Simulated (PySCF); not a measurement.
Molecule: SMILES C/C=C/CCl, C4H7Cl.

Molfile (atoms numbered from 1):
```
C4H7Cl
     RDKit          3D

 12 11  0  0  0  0  0  0  0  0999 V2000
   -1.6467    0.2394   -0.2976 C   0  0  0  0  0  0  0  0  0  0  0  0
   -0.2202   -0.1865   -0.3637 C   0  0  0  0  0  0  0  0  0  0  0  0
    0.8091    0.4755    0.1741 C   0  0  0  0  0  0  0  0  0  0  0  0
    2.2187    0.0145    0.0989 C   0  0  0  0  0  0  0  0  0  0  0  0
    3.2437    1.1787   -0.8224 Cl  0  0  0  0  0  0  0  0  0  0  0  0
   -2.2668   -0.5245    0.2007 H   0  0  0  0  0  0  0  0  0  0  0  0
   -1.7647    1.1869    0.2478 H   0  0  0  0  0  0  0  0  0  0  0  0
   -2.0660    0.3695   -1.3092 H   0  0  0  0  0  0  0  0  0  0  0  0
   -0.0125   -1.1214   -0.9017 H   0  0  0  0  0  0  0  0  0  0  0  0
    0.6345    1.4184    0.7063 H   0  0  0  0  0  0  0  0  0  0  0  0
    2.6801   -0.0616    1.0939 H   0  0  0  0  0  0  0  0  0  0  0  0
    2.3020   -0.9576   -0.4055 H   0  0  0  0  0  0  0  0  0  0  0  0
  1  2  1  0
  2  3  2  0
  3  4  1  0
  4  5  1  0
  1  6  1  0
  1  7  1  0
  1  8  1  0
  2  9  1  0
  3 10  1  0
  4 11  1  0
  4 12  1  0
M  END
```

Spin–spin couplings on one PBE0-D3(BJ)/def2-SVP geometry, PySCF 2.14, gas phase, non-relativistic, equivalent pairs averaged (without the spin–dipole term); isotopes 13C, 1H; functional B3LYP.

How do the couplings (Hz) change with the basis set? Times are CPU seconds on shared hosts with different chips, so compare them loosely. Far from the basis limit: 6-31G*, pcJ-0, def2-TZVP, cc-pVTZ.

Answers


| basis set | functions | 1J(C3,H10) | 1J(C4,H11) | 1J(C2,H9) | 1J(C1,H6) | 1J(C2,C3) | 1J(C3,C4) | 1J(C1,C2) | core-s |
| --- | --- | --- | --- | --- | --- | --- | --- | --- | --- |
| 6-31G* | 88 | 165.1 | 162.3 | 158.1 | 142.9 | 92.7 | 60.5 | 58.7 | 5.3 |
| pcJ-0 | 90 | 148.5 | 132.6 | 139.8 | 114.6 | 59.5 | 36.1 | 36.2 | 5.6 |
| def2-TZVP | 203 | 158.2 | 148.5 | 150.9 | 125.9 | 77.6 | 49.3 | 45.2 | 20 |
| pcJ-1 | 209 | 165.0 | 156.7 | 157.2 | 133.4 | 78.5 | 50.8 | 47.1 | 17 |
| cc-pVTZ | 252 | 149.6 | 138.4 | 143.4 | 117.7 | 86.6 | 39.5 | 34.4 | 27 |

The Fermi-contact term samples the wavefunction at the nucleus, which is why sets with added tight s functions (names with J) are made for couplings.
